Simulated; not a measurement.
# BH5OSi (built from SMILES OB[SiH3]): a barrier at many levels of theory

How high is the barrier of this step (Si2–H4 shortened, H4–H6 formed, B1–Si2 broken, Si2–H6 broken, O3–H4 broken), and how far do cheaper methods land from CCSD(T)?

Method: single points in def2-TZVPP on PBE0-D4/def2-TZVP structures; program: unnamed code, Gaussian basis.

Levels: SPW92, PBE-D4, BLYP-D4, r2SCAN-D4, B97M-V, PBE0-D4, B3LYP-D4, r2SCAN0-D4, BHLYP-D4, CAM-B3LYP-D4, wB97X-V, wB97M-V, B2PLYP, PBE-QIDH, RPA on PBE, Hartree-Fock, MP2, CCSD, CCSD(T). The reference is CCSD(T) at the basis limit, from triple and quadruple zeta. Zero-point energies come from PBE0-D4 vibrations.

Cores are frozen in the correlated methods. B3LYP uses VWN-RPA correlation. B2PLYP carries no dispersion term here.

13 further runs of the same task are left out: 13 set aside as unsound or not needed.

## Step 1: Start, saddle and end, as given

Charge 0, multiplicity 1. The folders r, ts and p hold the start, the saddle and the end; their coordinates stand in the first inputs.

| pair | r (Å) | ts (Å) | p (Å) |
| --- | --- | --- | --- |
| Si2–H4 | 2.973 | 1.817 | 1.748 |
| H4–H6 | 2.854 | 0.803 | 0.818 |
| B1–Si2 | 2.033 | 2.571 | 3.389 |
| Si2–H6 | 1.494 | 1.822 | 1.805 |
| O3–H4 | 0.961 | 1.995 | 2.373 |

## Step 2: wB97M-V/def2-TZVPP

Contents of r/in.yaml:

```yaml
crystal:
  periodic: [false, false, false]
  atoms:
    - {symbol: B, position_ang: [-0.760051, -0.462784, -0.557753]}
    - {symbol: Si, position_ang: [0.477985, 0.848204, 0.381634]}
    - {symbol: O, position_ang: [-0.589271, -1.801220, -0.512707]}
    - {symbol: H, position_ang: [0.170902, -2.084641, 0.003264]}
    - {symbol: H, position_ang: [-1.704927, -0.090702, -1.198065]}
    - {symbol: H, position_ang: [1.577356, 0.140891, 1.105937]}
    - {symbol: H, position_ang: [1.100872, 1.783326, -0.596979]}
    - {symbol: H, position_ang: [-0.272865, 1.666827, 1.374768]}
basis:
  gaussian: {orbitals: def2-TZVPP}
hamiltonian: {xc: {name: wB97M-V}}
```

Contents of ts/in.yaml:

```yaml
crystal:
  periodic: [false, false, false]
  atoms:
    - {symbol: B, position_ang: [-1.217576, -0.867637, -0.893776]}
    - {symbol: Si, position_ang: [0.178591, 1.009245, 0.174197]}
    - {symbol: O, position_ang: [-0.591682, -1.843945, -0.491204]}
    - {symbol: H, position_ang: [0.733826, -0.697180, 0.462250]}
    - {symbol: H, position_ang: [-2.095929, -0.350155, -1.493160]}
    - {symbol: H, position_ang: [1.279313, -0.267282, 0.864685]}
    - {symbol: H, position_ang: [1.515805, 1.570602, -0.240338]}
    - {symbol: H, position_ang: [0.197654, 1.446254, 1.617447]}
basis:
  gaussian: {orbitals: def2-TZVPP}
hamiltonian: {xc: {name: wB97M-V}}
```

Contents of p/in.yaml:

```yaml
crystal:
  periodic: [false, false, false]
  atoms:
    - {symbol: B, position_ang: [-1.485349, -1.243210, -1.098517]}
    - {symbol: Si, position_ang: [0.322156, 1.268793, 0.283894]}
    - {symbol: O, position_ang: [-0.734377, -2.044458, -0.607127]}
    - {symbol: H, position_ang: [0.671224, -0.437775, 0.428160]}
    - {symbol: H, position_ang: [-2.261116, -0.529845, -1.611197]}
    - {symbol: H, position_ang: [1.281932, -0.137861, 0.882648]}
    - {symbol: H, position_ang: [1.755400, 1.618768, -0.050258]}
    - {symbol: H, position_ang: [0.450130, 1.505488, 1.772496]}
basis:
  gaussian: {orbitals: def2-TZVPP}
hamiltonian: {xc: {name: wB97M-V}}
```

The command line of these runs was not kept.

The runs that follow: CCSD(T)/def2-TZVPP; MP2/def2-QZVPP; Vibrations of the start structure; Vibrations of the end structure.

Q: Predict the outcome of this session. Wanted: barrier, CCSD(T)/CBS; reverse barrier, CCSD(T)/CBS; step energy, CCSD(T)/CBS; barrier with zero-point energy; step energy with zero-point energy; imaginary mode at the saddle; largest T1 diagnostic.

As calculated:

| quantity | value |
| --- | --- |
| barrier, CCSD(T)/CBS | 2.560 eV |
| reverse barrier, CCSD(T)/CBS | 0.177 eV |
| step energy, CCSD(T)/CBS | +2.383 eV |
| barrier with zero-point energy | 2.387 eV |
| step energy with zero-point energy | +2.198 eV |
| imaginary mode at the saddle | 142i cm⁻¹ |
| largest T1 diagnostic | 0.018 |

Among the functionals B97M-V lands nearest to CCSD(T)/CBS (-0.003 eV) and BLYP-D4 farthest (-0.411 eV). Mean unsigned error by rung: LDA 0.209, GGA 0.354, meta-GGA 0.035, hybrid 0.108, range-separated hybrid 0.083, double hybrid 0.107 eV. PBE-D4 gives a barrier 0.296 eV too low, outside chemical accuracy (1 kcal/mol, 0.043 eV). The barrier rises with the share of exact exchange, from BLYP-D4 through B3LYP-D4 to BHLYP-D4 (-0.411, -0.149, +0.167 eV). Hartree-Fock, with no correlation, is off by +0.524 eV. Zero-point motion lowers the barrier by 0.173 eV.

Cost: 97 of the runs behind this (inputs of 3 to 8 atoms) took 0.2 to 53 s of wall time each (median 1.6 s), on 2 threads (processor not recorded). For example: PBE-D4/def2-TZVPP (5 runs, 3 to 8 atoms), 0.25 to 1.2 s each; BHLYP-D4/def2-TZVPP (5 runs, 3 to 8 atoms), 0.3 to 1.6 s each; r2SCAN-D4/def2-TZVPP (5 runs, 3 to 8 atoms), 0.5 to 1.9 s each; wB97M-V/def2-TZVPP (5 runs, 3 to 8 atoms), 0.7 to 4.1 s each; MP2/def2-QZVPP (3 runs, 8 atoms), 9 to 9.5 s each; PBE0-D4/def2-TZVP vibrational analysis (5 runs, 3 to 8 atoms), 3.7 to 44 s each. Each time covers all that its run computed. The program was a development build.
